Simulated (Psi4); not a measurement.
# BPH3F (SMILES FBP) at HF/3-21G, part 2 of 2

Psi4 1.11.

### 3 The triplet

File bfh3p.in:

```
memory 1.6 GB

molecule {
  0 3
  F     -1.238930    -1.193530     0.673800
  B     -0.166900    -0.827020     0.005390
  P      0.654190     0.824070     0.409390
  H      0.286690    -1.614800    -0.737810
  H      0.951110     1.217450    -0.879180
  H     -0.486160     1.593830     0.528400
  symmetry c1
  no_reorient
  no_com
}

set basis 3-21G
set reference uhf
set puream true
set e_convergence 1e-09
set d_convergence 1e-08
set scf_type pk
set maxiter 200

result, w = energy('hf', return_wfn=True)
oeprop(w, 'DIPOLE', 'QUADRUPOLE', 'WIBERG_LOWDIN_INDICES', title='HF')
print_variables()
```

On the command line:

```
psi4 -n 1 bfh3p.in bfh3p.out
```

bfh3p.out:

```text
Psi4 1.11 release

   => Loading Basis Set <=

    Name: 3-21G
    Role: ORBITAL
    Keyword: BASIS

         ---------------------------------------------------------
                                   SCF
                              UHF Reference
                        1 Threads,   1525 MiB Core
         ---------------------------------------------------------

  ==> Geometry <==

    Molecular point group: c1
    Full point group: C1

    Geometry (in Angstrom), charge = 0, multiplicity = 3:

       Center              X                  Y                   Z               Mass
    ------------   -----------------  -----------------  -----------------  -----------------
         F           -1.238930000000    -1.193530000000     0.673800000000    18.998403162730
         B           -0.166900000000    -0.827020000000     0.005390000000    11.009305360000
         P            0.654190000000     0.824070000000     0.409390000000    30.973761998420
         H            0.286690000000    -1.614800000000    -0.737810000000     1.007825032230
         H            0.951110000000     1.217450000000    -0.879180000000     1.007825032230
         H           -0.486160000000     1.593830000000     0.528400000000     1.007825032230

  Running in c1 symmetry.

  Rotational constants: A =      0.82032  B =      0.16009  C =      0.14343 [cm^-1]
  Rotational constants: A =  24592.69272  B =   4799.23477  C =   4300.00522 [MHz]
  Nuclear repulsion =   89.428122497960914

  Charge       = 0
  Multiplicity = 3
  Electrons    = 32
  Nalpha       = 17
  Nbeta        = 15

  ==> Algorithm <==

  SCF Algorithm Type is PK.
  DIIS enabled.
  MOM disabled.
  Fractional occupation disabled.
  Guess Type is SAD.
  Energy threshold   = 1.00e-09
  Density threshold  = 1.00e-08
  Integral threshold = 1.00e-12

  ==> Primary Basis <==

  Basis Set: 3-21G
    Blend: 3-21G
    Number of shells: 23
    Number of basis functions: 37
    Number of Cartesian functions: 37
    Spherical Harmonics?: true
    Max angular momentum: 1

  ==> Integral Setup <==

  Using in-core PK algorithm.
   Calculation information:
      Number of atoms:                   6
      Number of AO shells:              23
      Number of primitives:             42
      Number of atomic orbitals:        37
      Number of basis functions:        37

      Integral cutoff                 1.00e-12
      Number of threads:                 1

  Performing in-core PK
  Using 494912 doubles for integral storage.
  We computed 34251 shell quartets total.
  Whereas there are 38226 unique shell quartets.

  ==> DiskJK: Disk-Based J/K Matrices <==

    J tasked:                  Yes
    K tasked:                  Yes
    wK tasked:                  No
    Memory [MiB]:             1144
    Schwarz Cutoff:          1E-12

  Minimum eigenvalue in the overlap matrix is 1.0764712151E-02.
  Reciprocal condition number of the overlap matrix is 2.8252139630E-03.
    Using symmetric orthogonalization.

  ==> Pre-Iterations <==

  SCF Guess: Superposition of Atomic Densities via on-the-fly atomic UHF (no occupation information).

   -------------------------
    Irrep   Nso     Nmo
   -------------------------
     A         37      37
   -------------------------
    Total      37      37
   -------------------------

  ==> Iterations <==

                        Total Energy        Delta E     RMS |[F,P]|

   @UHF iter SAD:  -463.52013567274690   -4.63520e+02   0.00000e+00
   @UHF iter   1:  -463.98141945879905   -4.61284e-01   7.75717e-03 ADIIS/DIIS
   @UHF iter   2:  -464.02762735580143   -4.62079e-02   4.04056e-03 ADIIS/DIIS
   @UHF iter   3:  -464.03501834304774   -7.39099e-03   8.47293e-04 ADIIS/DIIS
   @UHF iter   4:  -464.03648898114193   -1.47064e-03   3.43569e-04 ADIIS/DIIS
   @UHF iter   5:  -464.03696816763431   -4.79186e-04   1.94226e-04 ADIIS/DIIS
   @UHF iter   6:  -464.03718331450608   -2.15147e-04   8.59767e-05 DIIS
   @UHF iter   7:  -464.03723937320359   -5.60587e-05   3.13398e-05 DIIS
   @UHF iter   8:  -464.03724713351784   -7.76031e-06   1.89939e-05 DIIS
   @UHF iter   9:  -464.03725083188340   -3.69837e-06   9.42728e-06 DIIS
   @UHF iter  10:  -464.03725179715047   -9.65267e-07   4.61473e-06 DIIS
   @UHF iter  11:  -464.03725202508076   -2.27930e-07   2.39172e-06 DIIS
   @UHF iter  12:  -464.03725209334783   -6.82671e-08   9.18710e-07 DIIS
   @UHF iter  13:  -464.03725210138725   -8.03942e-09   2.45326e-07 DIIS
   @UHF iter  14:  -464.03725210172939   -3.42141e-10   8.32711e-08 DIIS
   @UHF iter  15:  -464.03725210175924   -2.98428e-11   3.11717e-08 DIIS
   @UHF iter  16:  -464.03725210176174   -2.50111e-12   1.42583e-08 DIIS
   @UHF iter  17:  -464.03725210176270   -9.66338e-13   5.60900e-09 DIIS
  Energy and wave function converged.

  ==> Post-Iterations <==

   @Spin Contamination Metric:   8.826867981E-03
   @S^2 Expected:                2.000000000E+00
   @S^2 Observed:                2.008826868E+00
   @S   Expected:                1.000000000E+00
   @S   Observed:                1.000000000E+00

    Orbital Energies [Eh]
    ---------------------

    Alpha Occupied:

       1A    -79.469400     2A    -26.112091     3A     -7.557253
       4A     -7.547997     5A     -5.442175     6A     -5.429419
       7A     -5.428057     8A     -1.552240     9A     -0.977479
      10A     -0.726239    11A     -0.648565    12A     -0.639959
      13A     -0.613323    14A     -0.578275    15A     -0.522585
      16A     -0.446543    17A     -0.196902

    Alpha Virtual:

      18A      0.126973    19A      0.174752    20A      0.245304
      21A      0.354724    22A      0.431546    23A      0.551032
      24A      0.553686    25A      0.578672    26A      0.637898
      27A      0.658990    28A      0.754679    29A      0.884904
      30A      1.052417    31A      1.219136    32A      1.226658
      33A      1.459077    34A      2.323062    35A      2.496072
      36A      2.509339    37A      4.021256

    Beta Occupied:

       1A    -79.462419     2A    -26.104230     3A     -7.540460
       4A     -7.538823     5A     -5.424800     6A     -5.424711
       7A     -5.411095     8A     -1.531681     9A     -0.902602
      10A     -0.690455    11A     -0.621052    12A     -0.588385
      13A     -0.571146    14A     -0.545161    15A     -0.434713

    Beta Virtual:

      16A     -0.072263    17A      0.151128    18A      0.189664
      19A      0.244907    20A      0.291372    21A      0.384336
      22A      0.464246    23A      0.565203    24A      0.587281
      25A      0.626194    26A      0.682068    27A      0.752066
      28A      0.788840    29A      0.913277    30A      1.080498
      31A      1.228621    32A      1.238769    33A      1.467150
      34A      2.358544    35A      2.508932    36A      2.513046
      37A      4.036218

    Final Occupation by Irrep:
              A
    DOCC [    15 ]
    SOCC [     2 ]
    NA   [    17 ]
    NB   [    15 ]

  @UHF Final Energy:  -464.03725210176270

   => Energetics <=

    Nuclear Repulsion Energy =             89.4281224979609135
    One-Electron Energy =                -820.2505146410919679
    Two-Electron Energy =                 266.7851400413683791
    Total Energy =                       -464.0372521017627037

  UHF NO Occupations:
  HONO-2 :   15  A 1.9976610
  HONO-1 :   16  A 1.0000000
  HONO-0 :   17  A 1.0000000
  LUNO+0 :   18  A 0.0023390
  LUNO+1 :   19  A 0.0011755
  LUNO+2 :   20  A 0.0003391
  LUNO+3 :   21  A 0.0002346

Computation Completed

Properties will be evaluated at   0.000000,   0.000000,   0.000000 [a0]

Properties computed using the SCF density matrix

 Multipole Moments:

 ------------------------------------------------------------------------------------
     Multipole            Electronic (a.u.)      Nuclear  (a.u.)        Total (a.u.)
 ------------------------------------------------------------------------------------

 L = 1.  Multiply by 2.5417464519 to convert [e a0] to [Debye]
 Dipole X            :          3.7874700           -2.6841292            1.1033408
 Dipole Y            :          4.2753596           -2.4931913            1.7821683
 Dipole Z            :        -20.9011630           21.0579930            0.1568300
 Magnitude           :                                                    2.1019230

 ------------------------------------------------------------------------------------

	total time  =          1 seconds =       0.02 minutes

Properties will be evaluated at   0.000000,   0.000000,   0.000000 [a0]

Properties computed using the HF density matrix

 Multipole Moments:

 ------------------------------------------------------------------------------------
     Multipole            Electronic (a.u.)      Nuclear  (a.u.)        Total (a.u.)
 ------------------------------------------------------------------------------------

 L = 1.  Multiply by 2.5417464519 to convert [e a0] to [Debye]
 Dipole X            :          3.7874700           -2.6841292            1.1033408
 Dipole Y            :          4.2753596           -2.4931913            1.7821683
 Dipole Z            :        -20.9011630           21.0579930            0.1568300
 Magnitude           :                                                    2.1019230

 L = 2.  Multiply by 1.3450342976 to convert [e a0^2] to [Debye ang]
 Quadrupole XX       :        -97.4289587           77.1222417          -20.3067170
 Quadrupole XY       :        -78.9704805           78.5814603           -0.3890201
 Quadrupole XZ       :         17.8970935          -17.1587565            0.7383370
 Quadrupole YY       :       -138.1280199          118.0482017          -20.0798182
 Quadrupole YZ       :          5.5892475           -4.4151392            1.1741084
 Quadrupole ZZ       :        -48.9750813           29.2710665          -19.7040148
 Traceless XX        :         -2.5849387            2.3084051           -0.2765336
 Traceless YY        :        -43.2839999           43.2343650           -0.0496349
 Traceless ZZ        :         45.8689387          -45.5427701            0.3261685

 ------------------------------------------------------------------------------------

  Wiberg Bond Indices using Orthogonal Lowdin Orbitals:

  Total Bond Index:
  Irrep: 1 Size: 6 x 6

                 1                   2                   3                   4                   5

    1     0.00000000000000     1.24449783472183     0.08544630255354     0.02723616916595     0.00592478417819
    2     1.24449783472183     0.00000000000000     0.95528907868991     0.92385270602602     0.04077265255474
    3     0.08544630255354     0.95528907868991     0.00000000000000     0.05286517048470     0.96369915964577
    4     0.02723616916595     0.92385270602602     0.05286517048470     0.00000000000000     0.00081273401012
    5     0.00592478417819     0.04077265255474     0.96369915964577     0.00081273401012     0.00000000000000
    6     0.00511120745627     0.04220930232689     0.95583590924530     0.00744755088616     0.00368988561165

                 6

    1     0.00511120745627
    2     0.04220930232689
    3     0.95583590924530
    4     0.00744755088616
    5     0.00368988561165
    6     0.00000000000000

  Alpha Contribution:
  Irrep: 1 Size: 6 x 6

                 1                   2                   3                   4                   5

    1     0.00000000000000     0.53360544483990     0.03486767416006     0.01672584924960     0.00315706842011
    2     0.53360544483990     0.00000000000000     0.53898074409154     0.47326749655723     0.02995509480854
    3     0.03486767416006     0.53898074409154     0.00000000000000     0.01271529330435     0.47428798977016
    4     0.01672584924960     0.47326749655723     0.01271529330435     0.00000000000000     0.00045530723838
    5     0.00315706842011     0.02995509480854     0.47428798977016     0.00045530723838     0.00000000000000
    6     0.00408118289460     0.03332274357264     0.46610982063065     0.00377681954767     0.00081833450777

                 6

    1     0.00408118289460
    2     0.03332274357264
    3     0.46610982063065
    4     0.00377681954767
    5     0.00081833450777
    6     0.00000000000000

  Beta Contribution:
  Irrep: 1 Size: 6 x 6

                 1                   2                   3                   4                   5

    1     0.00000000000000     0.71089238988193     0.05057862839347     0.01051031991635     0.00276771575809
    2     0.71089238988193     0.00000000000000     0.41630833459837     0.45058520946879     0.01081755774620
    3     0.05057862839347     0.41630833459837     0.00000000000000     0.04014987718036     0.48941116987561
    4     0.01051031991635     0.45058520946879     0.04014987718036     0.00000000000000     0.00035742677174
    5     0.00276771575809     0.01081755774620     0.48941116987561     0.00035742677174     0.00000000000000
    6     0.00103002456167     0.00888655875425     0.48972608861465     0.00367073133849     0.00287155110388

                 6

    1     0.00103002456167
    2     0.00888655875425
    3     0.48972608861465
    4     0.00367073133849
    5     0.00287155110388
    6     0.00000000000000

  Atomic Valences:

 #  #
 Irrep: 1
      1:    1.368216298075785
      2:    3.206621574319395
      3:    3.013135620619221
      4:    1.012214330572955
      5:    1.014899216000473
      6:    1.014293855526281

  Variable Map:
  ----------------------------------------------------------------------------
  "CURRENT ENERGY"           =>    -464.037252101763
  "CURRENT REFERENCE ENERGY" =>    -464.037252101763
  "DD SOLVATION ENERGY"      =>       0.000000000000
  "HF KINETIC ENERGY"        =>     463.901784919305
  "HF POTENTIAL ENERGY"      =>    -927.939037021067
  "HF TOTAL ENERGY"          =>    -464.037252101763
  "HF VIRIAL RATIO"          =>       2.000292016946
  "NUCLEAR REPULSION ENERGY" =>      89.428122497961
  "ONE-ELECTRON ENERGY"      =>    -820.250514641092
  "PCM POLARIZATION ENERGY"  =>       0.000000000000
  "PE ENERGY"                =>       0.000000000000
  "SCF ITERATION ENERGY"     =>    -464.037252101763
  "SCF ITERATIONS"           =>      17.000000000000
  "SCF TOTAL ENERGY"         =>    -464.037252101763
  "TWO-ELECTRON ENERGY"      =>     266.785140041368

  Array Variable Map:
  ----------------------------------------------------------------------------
  "CURRENT DIPOLE"           =>       1.103340770256 ... 0.156829995590 1 by 3
  "HF DIPOLE"                =>       1.103340770256 ... 0.156829995590 1 by 3
  "HF QUADRUPOLE"            =>     -20.306716953876 ... -19.704014805200 1 by 6
  "SCF DIPOLE"               =>       1.103340770256 ... 0.156829995590 1 by 3
  "SCF TOTAL ENERGIES"       =>    -463.520135672747 ... -464.037252101763 1 by 18

    Psi4 run time: 0:00:01.11
```

Wall time 2.9 s (1 thread of Intel Xeon Platinum 8259CL at 2.50GHz (Skylake/Cascade Lake), shared host); peak memory 0.18 GiB.

### 4 Outcome

What follows sums up all 2 parts.

Level: HF/3-21G.

```
                                        quantity          value
                           singlet: total energy  -464.21720 Eh
                          singlet: dipole moment         1.43 D
                            singlet: HOMO energy      -10.27 eV
                            singlet: LUMO energy        2.82 eV
                          singlet: HOMO–LUMO gap       13.10 eV
                           triplet: total energy  -464.03725 Eh
                          triplet: dipole moment         5.34 D
     triplet: HOMO energy (highest over α and β)       -5.36 eV
      triplet: LUMO energy (lowest over α and β)       -1.97 eV
                                   triplet: ⟨S²⟩          2.009
vertical energy of the triplet above the singlet       4.897 eV
```

What this shows: At this shape the triplet lies 4.90 eV (113 kcal/mol) above the singlet.
